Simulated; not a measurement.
What each rung costs, and what it gives

The pair of CO (SMILES [C-]#[O+], atoms 1–2) and OCS (SMILES O=C=S, atoms 3–5), both closed shells, in one local arrangement (a lower one may exist), relaxed at PBE0-D4/def2-TZVP:

```tsv
atom	x (Å)	y (Å)	z (Å)
C1	0.0119	0.0213	-1.8597
O2	0.0289	0.0432	-2.9825
O3	-0.9429	-0.8822	1.3852
C4	-0.1109	-0.1116	1.5877
S5	1.0130	0.9294	1.8693
```

Interaction energies are counterpoise-corrected; the time is that of the whole pair.

Program: an electronic-structure code. Basis: as named in each row. Cores are frozen in the correlated methods. B3LYP uses VWN-RPA correlation. Extrapolation: Hartree–Fock as exp(−7.88 √X), correlation as X^−2.97.

Times are rough, for one single point on 4 threads of a shared host (Arm Neoverse V1).

The estimate by CCSD(T) at an estimated basis limit (MP2 extrapolated from triple and quadruple zeta, plus CCSD(T) − MP2 in triple zeta) is -0.036 eV.

```json
{"method": "HF", "basis": "STO-3G", "time (s)": "under 1", "interaction energy (eV)": "-0.016", "method less estimate": "0.020"}
{"method": "PBE-D4", "basis": "STO-3G", "time (s)": "under 1", "interaction energy (eV)": "-0.036", "method less estimate": "0.000"}
{"method": "SPW92", "basis": "def2-SVP", "time (s)": "under 1", "interaction energy (eV)": "-0.053", "method less estimate": "-0.017"}
{"method": "PBE-D4", "basis": "def2-SVP", "time (s)": "under 1", "interaction energy (eV)": "-0.040", "method less estimate": "-0.003"}
{"method": "B3LYP-D4", "basis": "6-31G", "time (s)": "under 1", "interaction energy (eV)": "-0.049", "method less estimate": "-0.012"}
{"method": "PBE0-D4", "basis": "def2-SVP", "time (s)": "under 1", "interaction energy (eV)": "-0.039", "method less estimate": "-0.003"}
{"method": "CCSD(T)", "basis": "def2-SVP", "time (s)": "1", "interaction energy (eV)": "-0.011", "method less estimate": "0.026"}
{"method": "PBE-D4", "basis": "def2-TZVPPD", "time (s)": "1", "interaction energy (eV)": "-0.043", "method less estimate": "-0.006"}
{"method": "revPBE-D4", "basis": "def2-TZVPPD", "time (s)": "1", "interaction energy (eV)": "-0.032", "method less estimate": "0.004"}
{"method": "BLYP-D4", "basis": "def2-TZVPPD", "time (s)": "2", "interaction energy (eV)": "-0.028", "method less estimate": "0.008"}
{"method": "PBE0-D4", "basis": "def2-TZVPPD", "time (s)": "2", "interaction energy (eV)": "-0.039", "method less estimate": "-0.003"}
{"method": "wB97M-V", "basis": "def2-SVP", "time (s)": "2", "interaction energy (eV)": "-0.037", "method less estimate": "-0.001"}
{"method": "B3LYP-D4", "basis": "def2-TZVPPD", "time (s)": "2", "interaction energy (eV)": "-0.034", "method less estimate": "0.003"}
{"method": "HSE06-D4", "basis": "def2-TZVPPD", "time (s)": "2", "interaction energy (eV)": "-0.039", "method less estimate": "-0.003"}
{"method": "r2SCAN-D4", "basis": "def2-TZVPPD", "time (s)": "3", "interaction energy (eV)": "-0.027", "method less estimate": "0.009"}
{"method": "B2PLYP", "basis": "def2-TZVPPD", "time (s)": "3", "interaction energy (eV)": "-0.012", "method less estimate": "0.025"}
{"method": "B97M-V", "basis": "def2-TZVPPD", "time (s)": "4", "interaction energy (eV)": "-0.036", "method less estimate": "0.001"}
{"method": "wB97X-V", "basis": "def2-TZVPPD", "time (s)": "4", "interaction energy (eV)": "-0.038", "method less estimate": "-0.002"}
{"method": "wB97M-V", "basis": "def2-TZVPPD", "time (s)": "6", "interaction energy (eV)": "-0.036", "method less estimate": "0.000"}
{"method": "MP2", "basis": "def2-QZVPPD", "time (s)": "8", "interaction energy (eV)": "-0.039", "method less estimate": "-0.002"}
{"method": "CCSD(T)", "basis": "def2-TZVPPD", "time (s)": "48", "interaction energy (eV)": "-0.031", "method less estimate": "0.005"}
```

The T1 diagnostic stays at or below 0.021.
